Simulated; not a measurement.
The input, for the program:

```yaml
crystal:
  periodic: [false, false, false]
  atoms:
    - {symbol: Si, position_ang: [0.000000, 0.000000, 5.883602]}
    - {symbol: Al, position_ang: [0.000000, 0.000000, -2.144398]}
    - {symbol: H, position_ang: [0.000000, 0.000000, -3.739204]}
basis:
  gaussian: {orbitals: 6-31G}
magnetization: {spin_polarized: true, initial_magnetization: 0}
hamiltonian: {xc: {name: PBE-QIDH}}
correlation: {electrons: outside_noble_gas}
```

```sh
$ dft run in.yaml --threads 1 --pin off --events-out ev --progress --plain --max-ram 2393MiB
```

Output:

```
310 factors; integrals over basis functions are off by at most 1.5e-4 eV
mean field evaluation 1: about -14470.1539 eV, gradient 4.0e0 eV
mean field evaluation 2: about -14470.1535 eV, gradient 4.0e0 eV
mean field evaluation 4: about -14470.3670 eV, gradient 1.7e-1 eV
mean field evaluation 8: about -14470.3669 eV, gradient 2.6e-3 eV
mean field evaluation 16: about -14470.5349 eV, gradient 1.1e0 eV
mean field evaluation 32: about -14471.3640 eV, gradient 1.3e-6 eV
mean field evaluation 64: about -14471.3603 eV, gradient 3.8e-2 eV
mean field evaluation 96: about -14471.3639 eV, gradient 2.4e-2 eV
mean field -14471.36399016 eV, -531.8128175956 hartree, gradient 7.0e-10 eV, S^2 1.000002; 10 other end points of the search recorded, 0 dependent functions left out
10 core orbitals not correlated: weight in the atoms' cores, before any rotation towards them, 1.000 or more for the frozen orbitals, at most 0.000 for the correlated occupied ones
reference -14471.36400422 eV, -531.8128181122 hartree; 4, 4 occupied and 14, 14 virtual orbitals, 310 factors
second order -1.43846154 eV of doubles, -0.00000000 eV of singles
Total energy: -14471.84349140 eV, -531.8304389410 hartree
```

Ran on 1 thread of Arm Neoverse V1, shared host: 6 s wall, 0.16 GiB peak host memory.
